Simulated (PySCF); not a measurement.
**UCISD/STO-3G run of BH2Cl− (SMILES [BH2-]Cl)**

What is the energy change on altering one bond length of BH2Cl− at UCISD/STO-3G? The job is set up through a Python script.

The calculation is run with PySCF 2.14.0.

13 further runs of the same task are left out: 13 set aside as unsound or not needed.

### 1 The molecule

BH2Cl− has 4 atoms, charge -1, and is taken as a doublet. SMILES: `[BH2-]Cl`. The coordinates come from a GFN2-xTB relaxation.

Bond lengths: B1–Cl2 1.923 Å, B1–H3 1.212 Å, B1–H4 1.212 Å. Angles: Cl2–B1–H3 107.8°, Cl2–B1–H4 107.8°, H3–B1–H4 115.8°.

### 2 A single-point energy at UCISD/STO-3G

File input.py:

```python
from pyscf import gto, ci

molecule = gto.M(
    atom='''
B       -0.072740      -0.194320      -0.337270
Cl       1.390160       0.062360       0.884750
H       -0.963970      -0.752550       0.264630
H       -0.353460       0.884500      -0.812110
''',
    verbose=4,
    spin=1,
    charge=-1,
    basis='sto-3g',
    max_memory=1860,
)

mf = molecule.UHF()
mf.conv_tol = 1e-10
mf.kernel()
if not mf.converged:
    mf = mf.newton().run(mf.mo_coeff, mf.mo_occ)

cisd = ci.CISD(mf, frozen=6)
cisd.kernel()
energy = cisd.e_tot
print('E(%s) = %.9f' % ('CISD', energy))
```

Launch:

```bash
$ OMP_NUM_THREADS=1 python input.py
```

Standard output:

```text
PySCF version 2.14.0

[INPUT] num. atoms = 4
[INPUT] num. electrons = 25
[INPUT] charge = -1
[INPUT] spin (= nelec alpha-beta = 2S) = 1
[INPUT] symmetry False subgroup None
[INPUT] Mole.unit = angstrom
[INPUT] Symbol           X                Y                Z      unit          X                Y                Z       unit  Magmom
[INPUT]  1 B     -0.072740000000  -0.194320000000  -0.337270000000 AA   -0.137458678301  -0.367211580525  -0.637347930032 Bohr   0.0
[INPUT]  2 Cl     1.390160000000   0.062360000000   0.884750000000 AA    2.627021669325   0.117843321128   1.671935188709 Bohr   0.0
[INPUT]  3 H     -0.963970000000  -0.752550000000   0.264630000000 AA   -1.821639292297  -1.422113395041   0.500078224344 Bohr   0.0
[INPUT]  4 H     -0.353460000000   0.884500000000  -0.812110000000 AA   -0.667942595989   1.671462757178  -1.534665483021 Bohr   0.0

[... 68 lines left out ...]
converged SCF energy = -479.988499262775  <S^2> = 0.7551466  2S+1 = 2.00514
[... 1 line left out ...]
******** <class 'pyscf.ci.ucisd.UCISD'> ********
CISD nocc = (np.int64(7), np.int64(6)), nmo = (10, 10)
frozen orbitals 6
max_cycle = 50
direct = 0
conv_tol = 1e-09
max_cycle = 50
max_space = 12
lindep = 0
nroots = 1
Init t2, MP2 energy = -0.0315509213446556
UCISD converged
E(UCISD) = -480.0335155886067  E_corr = -0.04501632583198147
E(CISD) = -480.033515589
```

Run time: 0.68 s. Hardware: 1 thread of Arm Neoverse V2, shared host; peak memory 0.12 GiB.

### 3 The distorted shape at the same level

File calc.py:

```python
from pyscf import gto, scf, ci

mol = gto.Mole()
mol.atom = [
    ('B', (-1.828235, -0.502339, -1.803706)),
    ('Cl', (1.390160, 0.062360, 0.884750)),
    ('H', (-2.719465, -1.060569, -1.201806)),
    ('H', (-2.108955, 0.576481, -2.278546)),
]
mol.basis = 'sto-3g'
mol.max_memory = 1860
mol.spin = 1
mol.verbose = 3
mol.charge = -1
mol.build()

mf = scf.UHF(mol)
mf.conv_tol = 1e-10
mf.kernel()
if not mf.converged:
    mf = mf.newton().run(mf.mo_coeff, mf.mo_occ)

cisd = ci.CISD(mf, frozen=6)
cisd.kernel()
etot = cisd.e_tot
print('E(%s) = %.9f' % ('CISD', etot))
```

Launch:

```bash
$ OMP_NUM_THREADS=1 python calc.py
```

Standard output:

```text
converged SCF energy = -479.890477407538  <S^2> = 0.75150389  2S+1 = 2.0015033
E(UCISD) = -479.9283288628895  E_corr = -0.03785145535161262
E(CISD) = -479.928328863
```

Wall time 0.64 s (1 thread of Arm Neoverse V2, shared host); peak memory 0.1 GiB.

### 4 Outcome

Level: UCISD/STO-3G, 6 core orbitals frozen.

| quantity | value |
| --- | --- |
| first shape: total energy | -480.03352 Eh |
| first shape: HOMO energy (Hartree–Fock orbitals) (highest over α and β) | 1.42 eV |
| first shape: LUMO energy (Hartree–Fock orbitals) (lowest over α and β) | 17.61 eV |
| first shape: correlation energy (6 core orbitals frozen) | -45.0 mEh |
| first shape: ⟨S²⟩ of the reference determinant | 0.755 |
| distorted shape: total energy | -479.92833 Eh |
| distorted shape: HOMO energy (Hartree–Fock orbitals) (highest over α and β) | 1.55 eV |
| distorted shape: LUMO energy (Hartree–Fock orbitals) (lowest over α and β) | 9.81 eV |
| distorted shape: correlation energy (6 core orbitals frozen) | -37.9 mEh |
| distorted shape: ⟨S²⟩ of the reference determinant | 0.752 |
| energy change with the B1–Cl2 bond stretched from 1.923 to 4.231 Å | 2.862 eV |

**Reading.** With the B1–Cl2 bond stretched from 1.923 to 4.231 Å the energy rises by 2.86 eV (276 kJ/mol). The first shape isn't relaxed at this level, so the change isn't measured from a minimum. The minimal basis adds a large error of its own. Mulliken charges (first shape) of the mean-field density run from -0.56 on Cl2 to -0.05 on B1. The HOMO (first shape) lies at positive energy, 1.42 eV: the electron is unbound at this level or held by a compact basis; values depend on the basis. Mulliken charges (distorted shape) of the mean-field density run from -1.00 on Cl2 to +0.19 on B1. The HOMO (distorted shape) lies at positive energy, 1.55 eV: the electron is unbound at this level or held by a compact basis; values depend on the basis.
